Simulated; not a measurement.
**One shape, several levels: C4H5N ((Z)-2-Butenenitrile)**

We compute a comparison of 6 runs (HF/STO-3G, HF/3-21G, BLYP/6-31G*, PBE0/6-31G*, SVWN5/6-31G*, RPA@PBE/6-31G*) of C4H5N ((Z)-2-Butenenitrile). 

Program for the calculation: unnamed code.

39 further runs of the same task are left out: 39 set aside as unsound or not needed. Runs told in other sessions of the task aren't counted.

## Step 1: Starting point

C4H5N: 10 atoms, total charge 0, spin state singlet. As SMILES, `C/C=C\C#N`. The C3–C4 distance was set to 2.133 Å, away from the relaxed value. At this shape a bond of the SMILES string is far longer than usual.

Bond lengths: C1–C2 1.482 Å, C2–C3 1.335 Å, C4–N5 1.153 Å, C1–H6 1.090 Å, C1–H7 1.094 Å, C1–H8 1.094 Å, C2–H9 1.087 Å, C3–H10 1.084 Å. Angles: C1–C2–C3 125.9°, C1–C2–H9 117.0°, C3–C2–H9 117.1°, C2–C1–H6 112.1°, C2–C1–H7 110.3°, C2–C1–H8 110.3°, C2–C3–H10 121.1°, H6–C1–H7 108.8°, H6–C1–H8 108.8°, H7–C1–H8 106.5°. A long bond or contact: C3–C4 2.133 Å.

## Step 2: The energy at HF/STO-3G (run 1)

Contents of molecule.yaml:

```yaml
crystal:
  periodic: [false, false, false]
  atoms:
    - {symbol: C, position_ang: [-0.497134, -1.296251, 0.786307]}
    - {symbol: C, position_ang: [0.876756, -0.763621, 0.947637]}
    - {symbol: C, position_ang: [1.377556, 0.310349, 0.332987]}
    - {symbol: C, position_ang: [0.245920, 1.488860, -1.037750]}
    - {symbol: "N", position_ang: [-0.355550, 2.133460, -1.780250]}
    - {symbol: H, position_ang: [-1.087684, -0.702631, 0.088087]}
    - {symbol: H, position_ang: [-0.463814, -2.329981, 0.428597]}
    - {symbol: H, position_ang: [-1.011494, -1.318261, 1.752027]}
    - {symbol: H, position_ang: [1.535566, -1.296221, 1.628127]}
    - {symbol: H, position_ang: [2.397616, 0.631549, 0.509567]}
basis:
  gaussian:
    orbitals: STO-3G
total_charge: 0
hamiltonian:
  xc: hf
accuracy: high
output: {orbitals: {seedname: orbitals}}
```

The run is started by

```sh
$ dft run molecule.yaml --threads 1 --pin off --max-ram 3480MiB --events-out events.jsonl --progress --plain --runs-dir runs
```

Standard output:

```text
Warning: RAYON_NUM_THREADS=1 ignored (pool sized by the plan → 1); use --threads N
Functional definition: HF
  name "HF"
  exchange = exact_x
  correlation = 0
593 factors; integrals over basis functions are off by at most 3.6e-9 eV
mean field evaluation 1: about -5604.0450 eV, gradient 3.0e1 eV
mean field evaluation 2: about -5604.1643 eV, gradient 3.0e1 eV
mean field evaluation 4: about -5607.1555 eV, gradient 3.5e0 eV
mean field evaluation 8: about -5607.2352 eV, gradient 2.3e-5 eV
mean field -5607.23225233 eV, -206.0619845544 hartree, gradient 1.4e-8 eV, S^2 0.000000; 0 other end points of the search recorded, 0 dependent functions left out
reference -5607.23225233 eV, -206.0619845544 hartree; 18, 18 occupied and 12, 12 virtual orbitals, 593 factors
Total energy: -5607.23225233 eV, -206.0619845544 hartree
```

Wall time 0.28 s (1 thread of Arm Neoverse V1, shared host).

## Step 3: The energy at HF/3-21G (run 2)

molecule.yaml: that of step 2 with these lines changed.

```diff
@@ -7,3 +7,3 @@
     - {symbol: C, position_ang: [0.245920, 1.488860, -1.037750]}
-    - {symbol: "N", position_ang: [-0.355550, 2.133460, -1.780250]}
+    - {symbol: N, position_ang: [-0.355550, 2.133460, -1.780250]}
     - {symbol: H, position_ang: [-1.087684, -0.702631, 0.088087]}
@@ -15,4 +15,4 @@
   gaussian:
-    orbitals: STO-3G
-total_charge: 0
+    orbitals: 3-21G.json
+output: {orbitals: {seedname: orbitals}}
 hamiltonian:
@@ -20,2 +20,3 @@
 accuracy: high
-output: {orbitals: {seedname: orbitals}}
+magnetization:
+  spin_polarized: false
```

The basis set 3-21G is read from a file made from the Basis Set Exchange's data (not shown).

The run is started by

```sh
$ dft run molecule.yaml --threads 1 --pin off --max-ram 3480MiB --events-out events.jsonl --progress --plain --runs-dir runs
```

Standard output:

```text
Warning: RAYON_NUM_THREADS=1 ignored (pool sized by the plan → 1); use --threads N
[... 4 set-up lines as earlier in the session ...]
1337 factors; integrals over basis functions are off by at most 9.3e-9 eV
mean field evaluation 1: about -5643.3306 eV, gradient 3.3e1 eV
mean field evaluation 2: about -5643.7449 eV, gradient 3.3e1 eV
mean field evaluation 4: about -5646.8349 eV, gradient 4.8e0 eV
mean field evaluation 8: about -5646.9526 eV, gradient 1.5e-1 eV
mean field evaluation 16: about -5646.9528 eV, gradient 3.2e-8 eV
mean field -5646.95277665 eV, -207.5216868999 hartree, gradient 3.2e-8 eV, S^2 0.000000; 0 other end points of the search recorded, 0 dependent functions left out
reference -5646.95277665 eV, -207.5216868999 hartree; 18, 18 occupied and 37, 37 virtual orbitals, 1337 factors
Total energy: -5646.95277665 eV, -207.5216868999 hartree
```

It took 0.72 s on 1 thread of Arm Neoverse V1, shared host; peak memory 0.12 GiB.

## Step 4: A single-point energy at BLYP/6-31G(d) (spherical functions) (run 3)

Contents of input.yaml:

```yaml
basis:
  gaussian: {orbitals: 6-31G_st_-spherical.json}
crystal:
  periodic: [false, false, false]
  atoms:
    - {symbol: C, position_ang: [-0.497134, -1.296251, 0.786307]}
    - {symbol: C, position_ang: [0.876756, -0.763621, 0.947637]}
    - {symbol: C, position_ang: [1.377556, 0.310349, 0.332987]}
    - {symbol: C, position_ang: [0.245920, 1.488860, -1.037750]}
    - {symbol: N, position_ang: [-0.355550, 2.133460, -1.780250]}
    - {symbol: H, position_ang: [-1.087684, -0.702631, 0.088087]}
    - {symbol: H, position_ang: [-0.463814, -2.329981, 0.428597]}
    - {symbol: H, position_ang: [-1.011494, -1.318261, 1.752027]}
    - {symbol: H, position_ang: [1.535566, -1.296221, 1.628127]}
    - {symbol: H, position_ang: [2.397616, 0.631549, 0.509567]}
output: {orbitals: {seedname: orbitals}}
hamiltonian: {xc: {name: BLYP}}
accuracy: high
```

The basis set 6-31G* is read from a file made from the Basis Set Exchange's data (not shown).

The run is started by

```sh
$ dft run input.yaml --threads 1 --pin off --max-ram 3480MiB --events-out events.jsonl --progress --plain --runs-dir runs
```

Standard output:

```text
Warning: RAYON_NUM_THREADS=1 ignored (pool sized by the plan → 1); use --threads N
Functional definition: BLYP
  name "BLYP"
  parameter beta = 0.0042
  parameter a = 0.04918
  parameter b = 0.132
  parameter c = 0.2533
  parameter d = 0.349
  exchange = b88_x(beta = beta)
  correlation = lyp_c(a = a, b = b, c = c, d = d)
1903 factors; integrals over basis functions are off by at most 3.2e-9 eV
mean field evaluation 1: about -5702.1801 eV, gradient 6.9e1 eV
mean field evaluation 2: about -5615.4494 eV, gradient 1.7e2 eV
mean field evaluation 4: about -5713.0262 eV, gradient 8.3e0 eV
mean field evaluation 8: about -5713.2375 eV, gradient 4.4e-1 eV
mean field evaluation 16: about -5713.2297 eV, gradient 1.9e-4 eV
mean field -5713.22966159 eV, -209.9573174972 hartree, gradient 2.2e-8 eV, S^2 0.000000; 0 other end points of the search recorded, 0 dependent functions left out
reference -5713.22970819 eV, -209.9573192099 hartree; 18, 18 occupied and 62, 62 virtual orbitals, 1903 factors
Total energy: -5713.22970819 eV, -209.9573192099 hartree
```

It took 5.4 s on 1 thread of Arm Neoverse V1, shared host; peak memory 0.21 GiB.

Runs 4 to 5 aren't shown in full; the table further down has their settings and results.

## Step 5: The energy at RPA@PBE/6-31G(d) (spherical functions) (run 6)

molecule.yaml: that of step 3 with these lines changed.

```diff
@@ -15,8 +15,8 @@
   gaussian:
-    orbitals: 3-21G.json
-output: {orbitals: {seedname: orbitals}}
+    orbitals: 6-31G_st_-spherical.json
+correlation:
+  method: rpa
+  frozen_orbitals: {C: 1, H: 0, "N": 1}
+accuracy: high
 hamiltonian:
-  xc: hf
-accuracy: high
-magnetization:
-  spin_polarized: false
+  xc: {name: PBE}
```

The basis set 6-31G* is read from a file made from the Basis Set Exchange's data (not shown).

The run is started by

```sh
$ dft run molecule.yaml --threads 1 --pin off --max-ram 3480MiB --events-out events.jsonl --progress --plain --runs-dir runs
```

Standard output, cut to the lines that bear on the results:

```text
Warning: RAYON_NUM_THREADS=1 ignored (pool sized by the plan → 1); use --threads N
Functional definition: PBE
  name "PBE"
[...]
1903 factors; integrals over basis functions are off by at most 3.2e-9 eV
[...]
mean field -5708.00313593 eV, -209.7652462218 hartree, gradient 2.3e-8 eV, S^2 0.000000; 1 other end points of the search recorded, 0 dependent functions left out
5 core orbitals not correlated: weight in the atoms' cores, before any rotation towards them, 1.000 or more for the frozen orbitals, at most 0.000 for the correlated occupied ones
reference -5677.45058844 eV, -208.6424608111 hartree; 13, 13 occupied and 62, 62 virtual orbitals, 1903 factors
Total energy: -5706.07667721 eV, -209.6944501699 hartree
```

Wall time 11 s (1 thread of Arm Neoverse V1, shared host); peak memory 0.29 GiB.

## Step 6: The series

| run | level | frozen core orbitals | energy (Eh) | HOMO energy (eV) | LUMO energy (eV) | HOMO–LUMO gap (eV) | wall time |
| --- | --- | --- | --- | --- | --- | --- | --- |
| 1 | HF/STO-3G | – | -206.061985 | -9.75 | 4.98 | 14.73 | 0.28 s |
| 2 | HF/3-21G | – | -207.521687 | -11.31 | 2.32 | 13.63 | 0.72 s |
| 3 | BLYP/6-31G* (spherical functions) | – | -209.957319 | -6.85 | -2.92 | 3.93 | 5.4 s |
| 4 | PBE0/6-31G* (spherical functions) | – | -209.774722 | -8.39 | -2.07 | 6.32 | 6.6 s |
| 5 | SVWN5/6-31G* (spherical functions) | – | -208.120431 | -7.16 | -3.17 | 4.00 | 3.9 s |
| 6 | RPA@PBE/6-31G* (spherical functions) | 5 | -209.694450 | – | – | – | 11 s |

## Step 7: What came out

| quantity | value |
| --- | --- |
| run 6: total energy | -209.69445 Eh |
| run 6: RPA correlation energy (valence) | -1052.0 mEh |

In words: Over runs 1, 2, 3, 4, 5 the HOMO–LUMO gap runs from 3.93 eV (BLYP/6-31G*) to 14.73 eV (HF/STO-3G). The two ends differ in method and basis. Totals of different functionals can't be ranked against each other. In run 1 the basis is minimal, so the values are rough. In runs 1, 2, 3, 4, 5 a closed-shell determinant meets a far-stretched bond; if it breaks into open shells, such a determinant describes it badly, and no broken-symmetry solution was shown. All runs together took 27 s, the longest 11 s.
